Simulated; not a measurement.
Stretching the Cl1–F2 bond in ClF (multiplicity 1 held). Energies count from the point at 1.641 Å.


Restricted levels (R-, RO-) in cc, def2 and unpolarised 6-31G sets keep to the state of the molecule at rest. U- levels take the lowest unrestricted solution at each point, which mixes spins at long bonds. Active spaces are followed from rest. Of the coupled-cluster curves, these end over 12 kcal/mol above U-CCSD(T), on another limit or by the restricted method's failure: R-CCSD/cc-pV(D+d)Z. Curves can end on different states.

Frozen-core correlation.

Programs: an electronic-structure code with Gaussian orbitals.

Energies in kcal/mol.

```tsv
R (Å)	R-CCSD/cc-pV(D+d)Z	U-CCSD/cc-pV(D+d)Z	R-CCSD(T)/cc-pV(D+d)Z	SC-NEVPT2 on CASSCF(14,8)/cc-pV(D+d)Z	FIC-MRCISD+Q on CASSCF(14,8)/cc-pV(D+d)Z
1.313	77.2	77.2	78.5	80.1	78.7
1.477	15.9	15.8	16.6	16.8	16.8
1.641	0.0	0.0	0.0	0.0	0.0
1.805	3.7	4.4	2.6	3.3	2.4
1.969	14.8	16.9	12.0	13.7	11.5
2.215	33.1	32.9	26.4	29.6	25.4
2.461	47.5	39.0	35.0	39.9	34.5
2.872	60.7	40.8	36.8	46.9	40.9
3.282	66.0	40.6	32.3	48.6	42.5
3.774	68.2	40.8	27.3	48.7	42.8
4.430	69.2	41.0	23.8	48.9	42.9
5.251	69.4	41.0	22.3	48.9	42.9
6.564	69.6	41.1	21.4	48.9	43.0
```

Doubts at one or more of the structures used: a restricted determinant that unrestricted orbitals would lower (R-CCSD/cc-pV(D+d)Z, R-CCSD(T)/cc-pV(D+d)Z); other coupled-cluster roots lie near (R-CCSD/cc-pV(D+d)Z, R-CCSD(T)/cc-pV(D+d)Z); a spin-contaminated determinant (U-CCSD/cc-pV(D+d)Z); T1 above 0.05 (U-CCSD/cc-pV(D+d)Z); the program's own flag: other amplitudes (U-CCSD/cc-pV(D+d)Z).
